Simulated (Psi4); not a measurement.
# BPH4F− (SMILES F[BH2-]P): QCISD/cc-pVDZ (density fitting)

Aim: the energy change on altering one bond length of BPH4F− at QCISD/cc-pVDZ (density fitting), from 2 runs. 

The calculation is run with Psi4 1.11.

6 further runs of the same task are left out: 2 that didn't finish, 4 set aside as unsound or not needed.

## (1) Starting point

BPH4F−: 7 atoms, total charge -1, spin state singlet. As SMILES, `F[BH2-]P`. Geometry: relaxed at GFN2-xTB. This is one conformer, not always the lowest.

Bond lengths: F1–B2 1.417 Å, B2–P3 2.025 Å, B2–H4 1.213 Å, B2–H5 1.211 Å, P3–H6 1.384 Å, P3–H7 1.384 Å. Angles: F1–B2–P3 109.2°, F1–B2–H4 109.7°, F1–B2–H5 109.7°, P3–B2–H4 106.6°, P3–B2–H5 108.5°, B2–P3–H6 98.5°, B2–P3–H7 95.7°, H4–B2–H5 113.1°, H6–P3–H7 91.0°.

## (2) The energy at QCISD/cc-pVDZ (density fitting)

calc.inp reads:

```
memory 1600 MB

molecule molecule1 {
  -1 1
  F     -1.738560    -0.717540     0.312240
  B     -0.596340    -0.303470    -0.416790
  P      0.980010    -0.156390     0.845530
  H     -0.305490    -1.148250    -1.237630
  H     -0.797480     0.785350    -0.907670
  H      0.647050     1.042340     1.450960
  H      1.810810     0.497950    -0.046640
  units angstrom
  symmetry c1
  no_reorient
  no_com
}

set {
  basis       cc-pVDZ
  reference   rhf
  scf_type    disk_df
  freeze_core true
}

energy("qcisd")
print_variables()
```

Started as:

```console
$ psi4 -i calc.inp -o calc.out -n 1
```

calc.out (excerpt; [...] marks lines left out):

```text
[...]
  Running in c1 symmetry.
[...]
  Nuclear repulsion =   93.969401461991964
[...]
  Multiplicity = 1
[...]
  Nalpha       = 17
  Nbeta        = 17
[...]
    Number of basis functions: 66
[...]
   @DF-RHF iter   1:  -467.15523806545093   -7.81246e-01   5.46825e-03 ADIIS/DIIS
[...]
   @DF-RHF iter  11:  -467.23890889834661   -5.74119e-12   6.23874e-09 DIIS
[...]
    Orbital Energies [Eh]
    ---------------------
    Doubly Occupied:
       1A    -79.706867     2A    -26.019696     3A     -7.386203
       4A     -7.252764     5A     -5.147524     6A     -5.146648
       7A     -5.144658     8A     -1.320537     9A     -0.642582
      10A     -0.506336    11A     -0.413275    12A     -0.409112
      13A     -0.358583    14A     -0.309798    15A     -0.238543
      16A     -0.193681    17A     -0.127751
[...]
  @DF-RHF Final Energy:  -467.23890889834661
   => Energetics <=
    Nuclear Repulsion Energy =             93.9694014619919642
    One-Electron Energy =                -841.7675038158984080
    Two-Electron Energy =                 280.5591934555598073
    Total Energy =                       -467.2389088983466081
[...]
 Multipole Moments:
 ------------------------------------------------------------------------------------
     Multipole            Electronic (a.u.)      Nuclear  (a.u.)        Total (a.u.)
 ------------------------------------------------------------------------------------
 L = 1.  Multiply by 2.5417464519 to convert [e a0] to [Debye]
 Dipole X            :          5.3936041           -4.8635881            0.5300159
 Dipole Y            :         18.0074235          -17.2790321            0.7283914
 Dipole Z            :        -24.2257021           23.9393907           -0.2863114
 Magnitude           :                                                    0.9452223
[...]
      * MP2 total energy:                   -467.663779573219
[...]
      * MP3 total energy:                   -467.695473018376
[...]
      * QCISD total energy:                 -467.704659295764
[...]
```

Run time: 6 s. Hardware: 1 thread of Intel Xeon Platinum 8375C at 2.90GHz (Ice Lake), shared host; peak memory 0.39 GiB.

## (3) The distorted shape at the same level

bfh4p.inp reads:

```
memory 1600 mb

molecule geom {
  -1 1
  F     -1.767646    -0.633060     0.394326
  B     -0.625426    -0.218990    -0.334704
  P      0.950924    -0.071910     0.927616
  H     -0.305490    -1.148250    -1.237630
  H     -0.826566     0.869830    -0.825584
  H      0.617964     1.126820     1.533046
  H      1.781724     0.582430     0.035446
  symmetry c1
  no_reorient
  no_com
}

set globals {
  reference   rhf
  scf_type    disk_df
  freeze_core true
}

e, wfn = energy('qcisd/cc-pVDZ', return_wfn=True)
print_variables()
```

Started as:

```console
$ psi4 bfh4p.inp bfh4p.out -n 1
```

bfh4p.out (excerpt; [...] marks lines left out):

```text
[...]
  Running in c1 symmetry.
[...]
  Nuclear repulsion =   93.563429435207169
[...]
  Multiplicity = 1
[...]
  Nalpha       = 17
  Nbeta        = 17
[...]
    Number of basis functions: 66
[...]
   @DF-RHF iter   1:  -467.15489252736995   -8.19427e-01   5.41915e-03 ADIIS/DIIS
[...]
   @DF-RHF iter  11:  -467.23696669262921   -3.86535e-12   4.87152e-09 DIIS
[...]
    Orbital Energies [Eh]
    ---------------------
    Doubly Occupied:
       1A    -79.710556     2A    -26.025781     3A     -7.402224
       4A     -7.256354     5A     -5.151102     6A     -5.150233
       7A     -5.148261     8A     -1.326125     9A     -0.645365
      10A     -0.507149    11A     -0.417111    12A     -0.412258
      13A     -0.355361    14A     -0.312514    15A     -0.239910
      16A     -0.187381    17A     -0.131528
[...]
  @DF-RHF Final Energy:  -467.23696669262921
   => Energetics <=
    Nuclear Repulsion Energy =             93.5634294352071691
    One-Electron Energy =                -840.8423664304353906
    Two-Electron Energy =                 280.0419703025990543
    Total Energy =                       -467.2369666926292098
[...]
 Multipole Moments:
 ------------------------------------------------------------------------------------
     Multipole            Electronic (a.u.)      Nuclear  (a.u.)        Total (a.u.)
 ------------------------------------------------------------------------------------
 L = 1.  Multiply by 2.5417464519 to convert [e a0] to [Debye]
 Dipole X            :          7.1974088           -6.6224545            0.5749543
 Dipole Y            :         12.8541421          -12.1704221            0.6837200
 Dipole Z            :        -29.2199977           28.9032326           -0.3167651
 Magnitude           :                                                    0.9478321
[...]
      * MP2 total energy:                   -467.662142612096
[...]
      * MP3 total energy:                   -467.693881586428
[...]
      * QCISD total energy:                 -467.703319987227
[...]
```

Wall time 6 s (1 thread of Intel Xeon Platinum 8375C at 2.90GHz (Ice Lake), shared host); peak memory 0.39 GiB.

## (4) Summary of results

At QCISD/cc-pVDZ (density fitting), 7 core orbitals frozen:

| quantity | value |
| --- | --- |
| first shape: total energy | -467.70466 Eh |
| first shape: HOMO energy (Hartree–Fock orbitals) | -3.48 eV |
| first shape: LUMO energy (Hartree–Fock orbitals) | 9.87 eV |
| first shape: HOMO–LUMO gap (to an unbound level, set by the basis) | 13.34 eV |
| first shape: correlation energy (7 core orbitals frozen) | -465.8 mEh |
| first shape: T1 diagnostic | 0.012 |
| distorted shape: total energy | -467.70332 Eh |
| distorted shape: HOMO energy (Hartree–Fock orbitals) | -3.58 eV |
| distorted shape: LUMO energy (Hartree–Fock orbitals) | 9.82 eV |
| distorted shape: HOMO–LUMO gap (to an unbound level, set by the basis) | 13.40 eV |
| distorted shape: correlation energy (7 core orbitals frozen) | -466.4 mEh |
| distorted shape: T1 diagnostic | 0.012 |
| energy change with the B2–H4 bond stretched from 1.213 to 1.335 Å | 0.036 eV |

In words: With the B2–H4 bond stretched from 1.213 to 1.335 Å the energy rises by 0.04 eV (3.5 kJ/mol). The first shape isn't relaxed at this level, so the change isn't measured from a minimum.
